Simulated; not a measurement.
Input for the program: R-r2SCAN/def2-TZVPPD on C3H4 (SMILES C=C=C). Files ending in .json are basis or fitting sets from the Basis Set Exchange.

Input:
```yaml
crystal:
  periodic: [false, false, false]
  atoms:
    - {symbol: C, position_ang: [-0.07246815, -1.53934051, 3.21178979]}
    - {symbol: C, position_ang: [-0.08901531, -0.35105474, 3.73888572]}
    - {symbol: C, position_ang: [-0.10435326, 0.84120718, 4.25632195]}
    - {symbol: H, position_ang: [-0.98348436, -2.01586776, 2.86839807]}
    - {symbol: H, position_ang: [0.85296028, -2.09206034, 3.09772816]}
    - {symbol: H, position_ang: [0.00952165, 1.72363044, 3.63674187]}
    - {symbol: H, position_ang: [-0.23124782, 0.99190981, 5.32211713]}
basis:
  gaussian:
    orbitals: def2-TZVPPD.json
hamiltonian:
  xc: {name: r2SCAN}
scf: {lower_state_search: off}
```

The head of its log:

```
WARN dft: RAYON_NUM_THREADS=2 ignored (pool sized by the plan → 2); use --threads N
Functional definition: r2SCAN
these checks for a lower state are left out or cut short: stability, starts, cluster_reference, orbital_swaps, neighbouring_geometries, increment
integrals: 0.05 GiB planned
758 factors; their error is unknown
mean field: 0.62 GiB planned
mean field evaluation 1: about -3165.9882 eV, gradient 5.6e1 eV
mean field evaluation 2: about -3164.0550 eV, gradient 6.0e1 eV
```

**Question.** What total energy does the run end on?

**Answer.** -116.6255 hartree.
